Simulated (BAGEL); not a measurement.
# SF (Monosulfur monofluoride): levels of theory compared

Wanted: a comparison of 4 runs (UHF/STO-3G, UHF/3-21G, UHF/6-31G*, UHF/def2-SVP) of SF (Monosulfur monofluoride). 

Program for the calculation: BAGEL 1.2.2.

4 further runs of the same task are left out: 2 that didn't finish, 2 set aside as unsound or not needed.

## 1. The system as given

SF: 2 atoms, total charge 0, spin state doublet. SMILES: `F[S]`. The shape is that of a GFN2-xTB optimisation.

Bond lengths: F1–S2 1.627 Å.

## 2. The energy at UHF/STO-3G (density fitting with qzvpp-jkfit) (run 1)

hf.json

```json
{ "bagel": [

{
  "title": "molecule",
  "basis": "sto-3g",
  "df_basis": "qzvpp-jkfit",
  "angstrom": true,
  "geometry": [
    { "atom": "F", "xyz": [       0.000000,       0.000000,       0.000000 ] },
    { "atom": "S", "xyz": [       0.000000,       0.000000,       1.626530 ] }
  ]
},

{ "title": "uhf", "nopen": 1 },

{ "title": "print", "file": "orbitals.molden", "orbitals": true }

]}
```

The run is started by

```sh
$ BAGEL_NUM_THREADS=1 BAGEL hf.json > hf.out
```

Output:

```text
* using 1 threads per process

  ===============================================================
  ===============================================================

  *** Geometry ***

  { "atom" : "F", "xyz" : [      0.000000,      0.000000,      0.000000 ] },
  { "atom" : "S", "xyz" : [      0.000000,      0.000000,      3.073696 ] },

  Number of auxiliary basis functions:      205

  Since a DF basis is specified, we compute 2- and 3-index integrals:
    o Being stored without compression. Storage requirement is 0.000 GB

  Number of basis functions:       14
  Number of electrons      :       25

    * METHOD: MOLECULE                             0.03

  *** Open-shell HF ***

  === Nuclear Repulsion ===
    46.8491317937

      * DIIS with orbital gradients will be used.

  === UHF iteration (sto-3g) ===
      0       -491.13178379          0.02676293           0.00
      1       -491.14594241          0.00622954           0.00
      2       -491.14784695          0.00366982           0.00
      3       -491.14854577          0.00205867           0.00
      4       -491.14899525          0.00023747           0.00
      5       -491.14903189          0.00005811           0.00
      6       -491.14905134          0.00002136           0.00
      7       -491.14906151          0.00001449           0.00
      8       -491.14908545          0.00000534           0.03
      9       -491.14908581          0.00000151           0.00
     10       -491.14908601          0.00000039           0.00
     11       -491.14908601          0.00000013           0.00
     12       -491.14908601          0.00000005           0.00
     13       -491.14908601          0.00000001           0.00
     14       -491.14908601          0.00000001           0.00
    * SCF iteration converged.

    * S^2 (UHF) is 0.7563

    * Permanent dipole moment:
           (   -0.000000,    -0.000000,    -0.250232) a.u.

    * METHOD: UHF                                  0.09

    * METHOD: PRINT                                0.00

  ===============================================================
```

Run time: 0.26 s. Hardware: 1 thread of Arm Neoverse V1, shared host.

## 3. The energy at UHF/3-21G (density fitting with qzvpp-jkfit) (run 2)

input.json

```json
{ "bagel": [

{
  "title": "molecule",
  "basis": "3-21g",
  "df_basis": "qzvpp-jkfit",
  "angstrom": true,
  "geometry": [
    { "atom": "F", "xyz": [       0.000000,       0.000000,       0.000000 ] },
    { "atom": "S", "xyz": [       0.000000,       0.000000,       1.626530 ] }
  ]
},

{ "title": "uhf", "nopen": 1 },

{ "title": "print", "file": "orbitals.molden", "orbitals": true }

]}
```

The run is started by

```sh
$ BAGEL_NUM_THREADS=1 BAGEL input.json > input.out
```

Output:

```text
* using 1 threads per process

  ===============================================================
  ===============================================================

  *** Geometry ***

  { "atom" : "F", "xyz" : [      0.000000,      0.000000,      0.000000 ] },
  { "atom" : "S", "xyz" : [      0.000000,      0.000000,      3.073696 ] },

  Number of auxiliary basis functions:      205

  Since a DF basis is specified, we compute 2- and 3-index integrals:
    o Being stored without compression. Storage requirement is 0.001 GB

  Number of basis functions:       22
  Number of electrons      :       25

    * METHOD: MOLECULE                             0.03

  *** Open-shell HF ***

  === Nuclear Repulsion ===
    46.8491317937

      * DIIS with orbital gradients will be used.

  === UHF iteration (3-21g) ===
      0       -494.35418231          0.06619520           0.00
      1       -494.38904503          0.04364021           0.00
      2       -494.40040001          0.02792531           0.00
      3       -494.40736477          0.00176525           0.00
      4       -494.40757519          0.00064209           0.00
      5       -494.40761466          0.00018656           0.00
      6       -494.40761983          0.00002112           0.00
      7       -494.40762095          0.00000911           0.00
      8       -494.40762185          0.00000351           0.00
      9       -494.40762225          0.00000211           0.00
     10       -494.40762259          0.00000075           0.00
     11       -494.40762264          0.00000026           0.00
     12       -494.40762264          0.00000011           0.00
     13       -494.40762264          0.00000003           0.00
     14       -494.40762264          0.00000000           0.00
    * SCF iteration converged.

    * S^2 (UHF) is 0.7528

    * Permanent dipole moment:
           (   -0.000000,    -0.000000,    -0.618663) a.u.

    * METHOD: UHF                                  0.09

    * METHOD: PRINT                                0.00

  ===============================================================
```

Run time: 0.26 s. Hardware: 1 thread of Arm Neoverse V1, shared host.

Run 3 isn't shown in full; the table further down has it.

## 4. The energy at UHF/def2-SVP (density fitting with qzvpp-jkfit) (run 4)

hf.json

```json
{ "bagel" : [

{
  "title" : "molecule",
  "basis" : "svp",
  "df_basis" : "qzvpp-jkfit",
  "angstrom" : true,
  "geometry" : [
    { "atom" : "F", "xyz" : [       0.000000,       0.000000,       0.000000 ] },
    { "atom" : "S", "xyz" : [       0.000000,       0.000000,       1.626530 ] }
  ]
},

{
  "title" : "uhf",
  "nopen" : 1
},

{
  "title" : "print",
  "file" : "orbitals.molden",
  "orbitals" : true
}

]}
```

The run is started by

```sh
$ BAGEL_NUM_THREADS=1 BAGEL hf.json > hf.out
```

Output:

```text
* using 1 threads per process

  ===============================================================
  ===============================================================

  *** Geometry ***

  { "atom" : "F", "xyz" : [      0.000000,      0.000000,      0.000000 ] },
  { "atom" : "S", "xyz" : [      0.000000,      0.000000,      3.073696 ] },

  Number of auxiliary basis functions:      205

  Since a DF basis is specified, we compute 2- and 3-index integrals:
    o Being stored without compression. Storage requirement is 0.002 GB

  Number of basis functions:       32
  Number of electrons      :       25

    * METHOD: MOLECULE                             0.03

  *** Open-shell HF ***

  === Nuclear Repulsion ===
    46.8491317937

      * DIIS with orbital gradients will be used.

  === UHF iteration (svp) ===
      0       -496.61423283          0.05692048           0.01
      1       -496.65726062          0.04024966           0.01
      2       -496.67623395          0.02756874           0.01
      3       -496.69276825          0.00118560           0.01
      4       -496.69296903          0.00046376           0.01
      5       -496.69301181          0.00020367           0.01
      6       -496.69302469          0.00002271           0.01
      7       -496.69302523          0.00000736           0.01
      8       -496.69302548          0.00000247           0.01
      9       -496.69302559          0.00000113           0.01
     10       -496.69302564          0.00000071           0.01
     11       -496.69302566          0.00000039           0.01
     12       -496.69302567          0.00000023           0.01
     13       -496.69302567          0.00000010           0.01
     14       -496.69302567          0.00000003           0.01
     15       -496.69302567          0.00000001           0.01
    * SCF iteration converged.

    * S^2 (UHF) is 0.7601

    * Permanent dipole moment:
           (   -0.000000,    -0.000000,    -0.672592) a.u.

    * METHOD: UHF                                  0.12

    * METHOD: PRINT                                0.00

  ===============================================================
```

Wall time 0.3 s (1 thread of Arm Neoverse V1, shared host).

## 5. The series

```csv
run,level,energy (Eh),dipole moment (D),⟨S²⟩,wall time
1,UHF/STO-3G (density fitting with qzvpp-jkfit),-491.149086,0.64,0.756,0.26 s
2,UHF/3-21G (density fitting with qzvpp-jkfit),-494.407623,1.57,0.753,0.26 s
3,"UHF/6-31G* (density fitting with qzvpp-jkfit, spherical functions)",-496.881943,1.51,0.759,0.3 s
4,UHF/def2-SVP (density fitting with qzvpp-jkfit),-496.693026,1.71,0.760,0.3 s
```

## 6. What came out

| quantity | value |
| --- | --- |
| run 4: total energy | -496.69303 Eh |
| run 4: dipole moment | 1.71 D |
| run 4: ⟨S²⟩ | 0.760 |

In words: The dipole moment (its size) runs from 0.64 D (UHF/STO-3G) to 1.71 D (UHF/def2-SVP). In run 1 the basis is minimal, so the values are rough. All runs together took 1.1 s, the longest 0.3 s.
